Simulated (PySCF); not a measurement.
Molecule: SMILES Nc1ccoc1, C₄H₅NO.

Mapped SMILES: `[NH2:1][c:2]1[cH:3][cH:4][o:5][cH:6]1`; H(Xn) means a hydrogen on atom n.

Spin–spin couplings on one PBE0-D3(BJ)/def2-SVP geometry, PySCF 2.14.0 with density-fitted response routines, gas phase, non-relativistic, equivalent pairs averaged (spin–dipole term only in couplings to heteroatoms); isotopes 13C, 1H, 15N; functional B3LYP.

Task: How do the couplings (Hz) change with the basis set? Times are CPU seconds on shared hosts with different chips, so compare them loosely. Far from the basis limit: 6-31G-J, pcJ-0, 6-31G*, def2-TZVP, cc-pVTZ.

Result: 
```
basis set  functions  1J(C6,H(C6))  1J(C4,H(C4))  1J(C3,H(C3))  1J(C2,C6)  1J(N1,H(N1))  1J(C3,C4)  1J(C2,C3)  core-s
  6-31G-J         92         220.0         219.8         188.9       87.2         -80.8       77.8       60.8     8.1
    pcJ-0         93         192.2         190.4         168.6       68.9         -65.0       61.5       51.7     7.8
   6-31G*         94         196.5         194.8         168.3      103.2         -76.6       94.4       81.4     7.7
    pcJ-1        212         210.4         210.0         180.9       87.4         -77.6       78.1       61.5      27
def2-TZVP        216         200.5         200.3         171.8       87.9         -72.3       77.9       60.8      32
  cc-pVTZ        250         189.7         189.6         162.2       97.1         -66.1       85.4       59.0      33
```

The Fermi-contact term samples the wavefunction at the nucleus, which is why sets with added tight s functions (names with J) are made for couplings.
